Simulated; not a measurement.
Debugging an active-space calculation of AlClH4Si, SMILES [SiH3][AlH][Cl] (unnamed code's Python interface).

Script `cas_alclh4si.py`:
```python
# -*- coding: utf-8 -*-
"""Static correlation in AlClH4Si: natural occupations of an active space."""

import warnings

import dft as az


def main():
    warnings.simplefilter("ignore", az.DeckWarning)

    alclh4si = (
        az.Crystal.molecule()
        .atom("Si", (-0.8147, 0.5307, -0.2887))
        .atom("Al", (1.0204, -0.6058, 0.486))
        .atom("Cl", (1.7974, -2.2982, -0.6922))
        .atom("H", (-1.9266, -0.3376, -0.4245))
        .atom("H", (-0.5596, 1.1497, -1.6348))
        .atom("H", (-1.1999, 1.6654, 0.6445))
        .atom("H", (1.7442, -0.1722, 1.8641))
    )

    model = alclh4si.calculation()
    model = model.basis(gaussian="def2-SVP")
    model = model.charge(0.5)
    model = model.correlation(active_electrons=6, active_orbitals=6)
    for method in [None]:
        rep = (model if method is None else model.correlation(method)).run().report
        space = rep["configurations"]
        state = space["states"][0]
        print(method or "casscf", f"total {rep['free_energy_ev'] / 27.211386246:.6f} Ha, active-space state {state['energy']['hartree']:.6f} Ha, mean field {rep['reference_energy_ev'] / 27.211386246:.6f} Ha")
        print("  determinants", state["n_determinants"], " natural occupations", [round(n, 3) for n in space["natural_occupations"]])
    print("effectively unpaired electrons, sum of min(n, 2 - n):", round(sum(min(n, 2 - n) for n in space["natural_occupations"]), 3))


if __name__ == "__main__":
    main()
```

`python cas_alclh4si.py` gives:
```text
Traceback (most recent call last):
  File "cas_alclh4si.py", line 37, in <module>
    main()
    ~~~~^^
  File "cas_alclh4si.py", line 28, in main
    rep = (model if method is None else model.correlation(method)).run().report
          ~~~~~~~~~~~~~~~~~~~~~~~~~~~~~~~~~~~~~~~~~~~~~~~~~~~~~~~~~~~~^^
  ...
dft.RefusalError: invalid value for `total_charge`: a molecule in open space takes a whole number
```
(Library frames cut from the traceback.)

Find the fault and give the corrected script.

The fault: a molecule's charge must be whole. The change:

```diff
--- before
+++ after
@@ -24,3 +24,2 @@
     model = model.basis(gaussian="def2-SVP")
-    model = model.charge(0.5)
     model = model.correlation(active_electrons=6, active_orbitals=6)
```

After the fix:

```console
$ python cas_alclh4si.py
casscf total -992.456682 Ha, active-space state -992.456682 Ha, mean field -992.414635 Ha
  determinants 400  natural occupations [1.981, 1.977, 1.976, 0.024, 0.022, 0.018]
effectively unpaired electrons, sum of min(n, 2 - n): 0.13
```

Caveats:
- Total energies depend on the basis set; only differences at equal settings carry meaning.
- The geometry is a force-field or estimated start, not a minimum of this method, and the basis set is short of its limit. The active space starts as a window about the frontier orbitals and is then optimised, not chosen by chemistry.
- Hardware and time: 5.1 s on 1 thread of Arm Neoverse V1, on a shared host, peak memory 0.22 GiB.
